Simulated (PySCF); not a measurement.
**C2H5NO (Acetaldoxime) at MP2/cc-pVDZ**

Aim: the vertical ionisation energy of C2H5NO (Acetaldoxime) at MP2/cc-pVDZ, from 2 runs. Input form: a Python script.

Program for the calculation: PySCF 2.14.0.

## (1) The system as given

C2H5NO: 9 atoms, total charge 0, spin state singlet. SMILES: `C/C=N/O`. Geometry: relaxed at PBE0-D4/def2-TZVP. This is one conformer, not always the lowest.

Bond lengths: C1–C2 1.484 Å, C2–N3 1.265 Å, N3–O4 1.386 Å, C1–H5 1.094 Å, C1–H6 1.090 Å, C1–H7 1.094 Å, C2–H8 1.092 Å, O4–H9 0.961 Å. Some angles: C1–C2–N3 120.1°, C2–N3–O4 111.8°, C1–C2–H8 119.8°, N3–C2–H8 120.1°, C2–C1–H5 110.7°, C2–C1–H6 110.4°, C2–C1–H7 110.7°, N3–O4–H9 102.9°, H5–C1–H6 109.0°, H5–C1–H7 107.0°.

## (2) The energy at MP2/cc-pVDZ

File job.py:

```python
from pyscf import gto, scf, mp

molecule = gto.M(
    atom=[
    ('C', (-0.999280, 0.587920, 0.688160)),
    ('C', (-0.158930, -0.219510, -0.230580)),
    ('N', (1.101880, -0.122630, -0.187900)),
    ('O', (1.712900, -0.949740, -1.116540)),
    ('H', (-1.619700, -0.060530, 1.313900)),
    ('H', (-0.373670, 1.207730, 1.329990)),
    ('H', (-1.679180, 1.232480, 0.123170)),
    ('H', (-0.631750, -0.898110, -0.944170)),
    ('H', (2.647720, -0.777630, -0.976020)),
],
    verbose=3,
    charge=0,
    basis='cc-pvdz',
    max_memory=1860,
)

mf = scf.RHF(molecule)
mf.conv_tol = 1e-10
mf.kernel()
if not mf.converged:
    mf = mf.newton().run(mf.mo_coeff, mf.mo_occ)

pt = mp.MP2(mf, frozen=4).run()
etot = pt.e_tot
print(f'total energy: {etot:.8f} hartree')
```

Started as:

```console
OMP_NUM_THREADS=1 python job.py
```

The program printed:

```text
converged SCF energy = -207.906235668111
E(RMP2) = -208.534578903646  E_corr = -0.628343235535324
E(SCS-RMP2) = -208.524457495041  E_corr = -0.61822182692988
total energy: -208.53457890 hartree
```

Run time: 1.5 s. Hardware: 1 thread of Arm Neoverse V2, shared host; peak memory 0.18 GiB.

## (3) The doublet cation at the same level

File mol.xyz:

```xyz
9

C     -0.999280     0.587920     0.688160
C     -0.158930    -0.219510    -0.230580
N      1.101880    -0.122630    -0.187900
O      1.712900    -0.949740    -1.116540
H     -1.619700    -0.060530     1.313900
H     -0.373670     1.207730     1.329990
H     -1.679180     1.232480     0.123170
H     -0.631750    -0.898110    -0.944170
H      2.647720    -0.777630    -0.976020
```

File calc.py:

```python
from pyscf import gto, mp

system = gto.M(
    atom='mol.xyz',
    charge=1,
    basis='cc-pvdz',
    spin=1,
    max_memory=1860,
    verbose=3,
)

mf = system.UHF()
mf.conv_tol = 1e-10
mf.kernel()
if not mf.converged:
    mf = mf.newton().run(mf.mo_coeff, mf.mo_occ)

pt = mp.MP2(mf, frozen=4).run()
e_final = pt.e_tot
print('Final energy', e_final)
```

Started as:

```console
OMP_NUM_THREADS=1 python calc.py
```

The program printed:

```text
converged SCF energy = -207.580107516729  <S^2> = 0.77587272  2S+1 = 2.0257075
E(UMP2) = -208.173324333877  E_corr = -0.593216817148284
E(SCS-UMP2) = -208.162040873143  E_corr = -0.581933356413588
Final energy -208.1733243338773
```

Wall time 2.6 s (1 thread of Arm Neoverse V2, shared host); peak memory 0.19 GiB.

## (4) What came out

Level: MP2/cc-pVDZ, 4 core orbitals frozen.

| quantity | value |
| --- | --- |
| singlet C2H5NO: total energy | -208.53458 Eh |
| singlet C2H5NO: dipole moment (Hartree–Fock density) | 0.90 D |
| singlet C2H5NO: HOMO energy (Hartree–Fock orbitals) | -10.36 eV |
| singlet C2H5NO: LUMO energy (Hartree–Fock orbitals) | 4.80 eV |
| singlet C2H5NO: HOMO–LUMO gap (Hartree–Fock orbitals) | 15.16 eV |
| singlet C2H5NO: correlation energy (4 core orbitals frozen) | -628.3 mEh |
| doublet cation: total energy | -208.17332 Eh |
| doublet cation: HOMO energy (Hartree–Fock orbitals) (highest over α and β) | -19.13 eV |
| doublet cation: LUMO energy (Hartree–Fock orbitals) (lowest over α and β) | -7.08 eV |
| doublet cation: correlation energy (4 core orbitals frozen) | -593.2 mEh |
| doublet cation: ⟨S²⟩ of the reference determinant | 0.776 |
| vertical ionisation energy (to the doublet cation) | 9.830 eV |

Removing an electron at fixed nuclei costs 9.83 eV (227 kcal/mol).
